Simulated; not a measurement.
## Molecular dynamics of CH5Al

Input file:

```yaml
crystal:
  periodic: [false, false, false]
  atoms:
    - { symbol: Al, position_ang: [0.430549, -0.031876, -0.544301] }
    - { symbol: C, position_ang: [1.157705, -0.030981, 1.640691] }
    - { symbol: H, position_ang: [0.394309, -0.656552, 2.133725] }
    - { symbol: H, position_ang: [2.160146, -0.347017, 1.965084] }
    - { symbol: H, position_ang: [1.010317, 1.033743, 1.894609] }
    - { symbol: H, position_ang: [1.852802, -0.451544, 0.033832] }
    - { symbol: H, position_ang: [-0.986026, 0.484228, -0.007642] }
basis:
  gaussian: { orbitals: "6-31G*" }
hamiltonian:
  xc: pbe
  dispersion: d4
md:
  timestep: 0.5
  n_steps: 200
  ensemble: nve
  temperature: 300.0
  initial_velocities: maxwell_boltzmann
  seed: 2721
```

Command:

```bash
$ dft run input.yaml --threads 1 --pin off --max-ram 2048MiB --backend cpu --events-out ev --progress --plain --runs-dir out
```

It starts at the highest image of a converged band. Of that band: Neighbouring images differ by up to 2.1 eV, so the band resolves the path poorly. A vibrational analysis at the climbing image gives one clearly imaginary mode, 1099i cm⁻¹: a first-order saddle point.

Output, in part (step lines, the closing report, with atoms numbered from 0):

```
md step     0: t =     0.00 fs  T =   300.0 K  F+E_penalty+E_count = -7706.14622262 eV  E_kin = 0.193890 eV  conserved = -7705.95233262 eV  (24 SCF iters)
md step     1: t =     0.50 fs  T =   292.6 K  F+E_penalty+E_count = -7706.14138817 eV  E_kin = 0.189116 eV  conserved = -7705.95227249 eV  (25 SCF iters)
md step     2: t =     1.00 fs  T =   273.0 K  F+E_penalty+E_count = -7706.12842374 eV  E_kin = 0.176413 eV  conserved = -7705.95201090 eV  (25 SCF iters)
md step     3: t =     1.50 fs  T =   247.5 K  F+E_penalty+E_count = -7706.11157244 eV  E_kin = 0.159950 eV  conserved = -7705.95162196 eV  (25 SCF iters)
md step     4: t =     2.00 fs  T =   225.5 K  F+E_penalty+E_count = -7706.09696512 eV  E_kin = 0.145710 eV  conserved = -7705.95125479 eV  (26 SCF iters)
md step     5: t =     2.50 fs  T =   215.5 K  F+E_penalty+E_count = -7706.09031945 eV  E_kin = 0.139251 eV  conserved = -7705.95106880 eV  (25 SCF iters)
md step     6: t =     3.00 fs  T =   221.9 K  F+E_penalty+E_count = -7706.09452995 eV  E_kin = 0.143387 eV  conserved = -7705.95114317 eV  (25 SCF iters)
md step     7: t =     3.50 fs  T =   243.0 K  F+E_penalty+E_count = -7706.10847972 eV  E_kin = 0.157052 eV  conserved = -7705.95142755 eV  (25 SCF iters)
[... lines left out ...]
Total energy: -7707.66414622 eV, -283.2514329313 hartree
Atom 0 at     0.457810    -0.056826    -0.402239 Å, force     1.270811    -0.419096     1.518678 eV/Å
Atom 1 at     1.091258     0.009219     1.450646 Å, force    -0.953169     1.069061     1.388882 eV/Å
Atom 2 at     0.484566    -0.526174     2.231581 Å, force     0.250272     0.241661    -0.315531 eV/Å
Atom 3 at     2.161955    -0.249130     1.622100 Å, force    -0.440185     0.264267    -0.147231 eV/Å
Atom 4 at     0.892136     1.125337     1.708956 Å, force     0.553217    -1.128251     0.011162 eV/Å
Atom 5 at     1.995550    -0.651431    -0.695033 Å, force    -0.820274     0.146746    -1.611573 eV/Å
Atom 6 at    -1.040598     0.553098    -0.386121 Å, force     0.139328    -0.174388    -0.844386 eV/Å
Dipole moment:    -0.145021     0.015203    -0.195813 e Å
```

The steps, from the saved trajectory:

```
time (fs)  T (K)  potential energy less start (eV)  conserved less start (meV/atom)
      0.0    300                             0.000                             0.00
      3.0    222                             0.052                             0.17
      6.0    348                            -0.031                             0.08
      9.0    612                            -0.200                             0.19
     12.0   1389                            -0.703                             0.14
     15.0   2644                            -1.515                            -0.07
     18.0   3560                            -2.108                            -0.16
     21.0   3636                            -2.157                            -0.17
     24.0   3016                            -1.756                            -0.03
     27.0   2218                            -1.241                            -0.18
     30.0   1131                            -0.536                             0.11
     33.0    873                            -0.370                             0.04
     36.0   1736                            -0.927                             0.16
     39.0   3543                            -2.100                            -0.57
     42.0   3470                            -2.050                            -0.18
     45.0   2502                            -1.423                            -0.04
     48.0   1719                            -0.916                             0.10
     51.0   1609                            -0.846                            -0.03
     54.0   1582                            -0.830                            -0.14
     57.0   1180                            -0.570                            -0.25
     60.0   1678                            -0.892                            -0.22
     63.0   2681                            -1.541                            -0.29
     66.0   2406                            -1.361                            -0.01
     69.0   2333                            -1.313                             0.10
     72.0   2903                            -1.683                            -0.09
     75.0   3241                            -1.903                            -0.32
     78.0   2052                            -1.136                            -0.50
     81.0    489                            -0.117                             0.66
     84.0   2241                            -1.258                            -0.60
     87.0   2441                            -1.384                            -0.08
     90.0   2281                            -1.280                             0.02
     93.0   2454                            -1.392                            -0.02
     96.0   2681                            -1.539                            -0.04
     99.0   2723                            -1.567                            -0.14
```

The run went to its last step. The conserved energy stayed within 0.78 meV per atom of its start (net change -0.35 meV per atom), so the integration is sound. The kinetic energy rose, since the run started high on the potential surface and went downhill. A run of 0.1 ps of so small a system gives no equilibrium averages. The orbitals stay closed-shell, which can raise the energy where a bond breaks towards radicals; this wasn't checked here.

Between its relaxed ends the band would form C2–H6 and break Al1–C2, Al1–H6. These pairs go: C2–H6 1.80 → 2.42 Å, Al1–C2 2.30 → 1.96 Å, Al1–H6 1.59 → 1.67 Å. In the last frame they stand as before the step (other bonds may differ from the relaxed reactants and products). These pairs come and go: their bonding changes 8 times, last at 98 of 100 fs, so the outcome isn't settled. It ends as one piece, CH5Al. Pairs count as bonded within 1.25 times the sum of covalent radii (0.12 Å more for H–H).

Last frame:

```xyz
7
Properties=species:S:1:pos:R:3
Al 0.458 -0.057 -0.402
C 1.091 0.009 1.451
H 0.485 -0.526 2.232
H 2.162 -0.249 1.622
H 0.892 1.125 1.709
H 1.996 -0.651 -0.695
H -1.041 0.553 -0.386
```

Time of the run: 3.6 min on 1 thread of Arm Neoverse V1 (shared host), peak memory 0.085 GiB.
